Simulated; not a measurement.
Input file for the program: R-CCSD(T)/aug-cc-pV(D+d)Z on C2H6 (SMILES CC) with ghost functions, monomers drawn apart or pushed together. Files ending in .json are basis or fitting sets from the Basis Set Exchange.

Input:
```yaml
crystal:
  periodic: [false, false, false]
  atoms:
    - {symbol: C, position_ang: [0.87883875, 0.08670683, 0.45526027]}
    - {symbol: C, position_ang: [-0.51024346, 0.68180204, 0.24485405]}
    - {symbol: H, position_ang: [1.55682397, 0.36663610, -0.35335539]}
    - {symbol: H, position_ang: [0.84171862, -1.00329362, 0.49444022]}
    - {symbol: H, position_ang: [1.32616653, 0.43233309, 1.38938324]}
    - {symbol: H, position_ang: [-0.47748493, 1.77313645, 0.22720046]}
    - {symbol: H, position_ang: [-1.19534105, 0.38359377, 1.04033541]}
    - {symbol: H, position_ang: [-0.94294756, 0.35026877, -0.70095558]}
basis:
  gaussian:
    orbitals: aug-cc-pV_D+d_Z.json
    ghost_atoms:
      - {symbol: C, position_ang: [-0.54495271, 0.75838188, 4.63977002]}
      - {symbol: Si, position_ang: [-0.18108863, -1.07789599, 4.51548555]}
      - {symbol: H, position_ang: [-0.02935304, 1.19682115, 5.49613758]}
      - {symbol: H, position_ang: [-1.61507211, 0.93374424, 4.76448194]}
      - {symbol: H, position_ang: [-0.21952555, 1.28521027, 3.74194221]}
      - {symbol: H, position_ang: [1.27145292, -1.31464298, 4.33480712]}
      - {symbol: H, position_ang: [-0.89868453, -1.68044913, 3.36660591]}
      - {symbol: H, position_ang: [-0.61605464, -1.77479855, 5.75103208]}
magnetization: {spin_polarized: false}
correlation: {method: ccsd_t, electrons: outside_noble_gas}
scf: {lower_state_search: off}
```

The head of its log:

```
Functional definition: HF
[...]
these checks for a lower state are left out or cut short: stability, starts, cluster_reference, orbital_swaps, neighbouring_geometries, increment
integrals: 0.98 GiB planned
1778 factors; integrals over basis functions are off by at most 1.4e-3 eV
mean field: 0.60 GiB planned
mean field evaluation 1: about -2153.7778 eV, gradient 3.0e1 eV
mean field evaluation 2: about -2153.7778 eV, gradient 3.0e1 eV
mean field evaluation 4: about -2156.1366 eV, gradient 2.3e0 eV
mean field evaluation 8: about -2156.1594 eV, gradient 3.7e-4 eV
mean field -2156.15936342 eV, -79.2373951084 hartree, gradient 2.0e-6 eV, S^2 0.000000; 0 other end points of the search recorded, 0 dependent functions left out
2 core orbitals not correlated
reference -2156.15936342 eV, -79.2373951084 hartree; 7, 7 occupied and 200, 200 virtual orbitals, 1778 factors
```

Q: Give the final energy of this run.

A: -79.5977 hartree (reference determinant -79.2374, T1 diagnostic 0.007).
